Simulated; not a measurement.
Results of PBE (PAW) for rock-salt MgSe.

Numerical settings: plane-wave cutoff 520 eV, 10×10×10 k mesh, Fermi–Dirac smearing 0.01 eV, scalar-relativistic PAW data made under PBE.

The cell has the measured lattice: a = 5.460 Å, b = 5.460 Å, c = 5.460 Å, α = 90.00°, β = 90.00°, γ = 90.00°.

Q: Give the computed band gap, smallest direct gap on the k points sampled and width of the whole s-p valence band.

A: 
band gap: 1.82 eV (indirect)
smallest direct gap on the k points sampled: 2.57 eV
width of the whole s-p valence band: 12.92 eV

Note: cell and atoms aren't relaxed at this level (pressure 1.7 GPa).

Spin–orbit coupling is not included.

The computed numbers hold no vibrational or temperature effects.

Cost on a shared machine: around 8 core-seconds (rough).
